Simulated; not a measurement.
Molecule: acetic acid, C₂H₄O₂, charge 0, multiplicity 1. 
Structure (B3LYP-D3(BJ)/def2-TZVP minimum search):
```
C
O 1 1.2025
O 1 1.3558 2 122.39
H 3 0.9701 1 106.86 2 -0.03
C 1 1.5012 2 126.08 3 -179.94
H 5 1.0858 1 109.58 2 -0.86
H 5 1.0907 6 110.18 1 120.98
H 5 1.0909 6 110.09 7 118.23
```

Property: vertical triplet-singlet gap (E(triplet) - E(singlet); each state is the SCF solution reached for its spin), in kcal/mol. Valence correlation only, unless marked. UHF or UKS for open shells. Spin-orbit coupling is left out. Non-relativistic. 

```
level                 program  vertical triplet-singlet gap (kcal/mol)
--------------------  -------  ---------------------------------------
HF/aug-cc-pVDZ        unnamed                                    104.7
RI-HF/aug-cc-pVTZ     unnamed                                    104.0
SVWN5/def2-TZVPD      unnamed                                    127.7
PBE/def2-TZVPD        unnamed                                    123.3
r2SCAN/def2-TZVPD     unnamed                                    120.5
B3LYP/def2-TZVPD      unnamed                                    122.9
PBE0/def2-TZVPD       unnamed                                    121.7
BHLYP/def2-TZVPD      unnamed                                    119.2
CAM-B3LYP/def2-TZVPD  unnamed                                    123.5
wB97M-V/def2-TZVPD    unnamed                                    127.7
wB97X-V/def2-TZVPD    unnamed                                    126.5
B2PLYP/def2-TZVPD     unnamed                                    128.6
MP2/aug-cc-pVDZ       unnamed                                    141.5
RI-MP2/aug-cc-pVTZ    unnamed                                    141.3
SCS-MP2/aug-cc-pVDZ   unnamed                                    139.8
CCSD/aug-cc-pVDZ      unnamed                                    129.1
CCSD(T)/aug-cc-pVDZ   unnamed                                    131.5
```
